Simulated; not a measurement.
in.yaml

```yaml
crystal:
  periodic: [false, false, false]
  atoms:
    - {symbol: B, position_ang: [0.000000, 0.000000, 3.141016]}
    - {symbol: Al, position_ang: [0.000000, 0.000000, -1.069623]}
    - {symbol: H, position_ang: [0.000000, -2.857937, -2.528650]}
    - {symbol: H, position_ang: [0.000000, 2.857937, -2.528650]}
basis:
  gaussian: {orbitals: STO-3G}
magnetization: {spin_polarized: false, initial_magnetization: 2}
hamiltonian: {xc: pbe}
correlation: {method: sc_nevpt2, electrons: outside_noble_gas, active_space: {window: {electrons: 4, orbitals: 4}}}
```

```sh
$ dft run in.yaml --threads 1 --pin off --events-out ev --progress --plain --max-ram 2393MiB
```

**Question.** One thing in this input was set wrong on purpose, beside settings that are merely unusual. What is the gravest fault, and what does the program do?

**Answer.** Active space on a functional. How the run ends: refused.
```
Error: invalid value for `correlation.active_space`: it starts from restricted Hartree–Fock orbitals; set hamiltonian.xc: hf without magnetization.spin_polarized
```

Cost: the calculation behind this (4 atoms in its input) lasted 0.03 s of wall time on one thread of Intel Xeon Platinum 8488C. The host was shared, and the program was a development build.
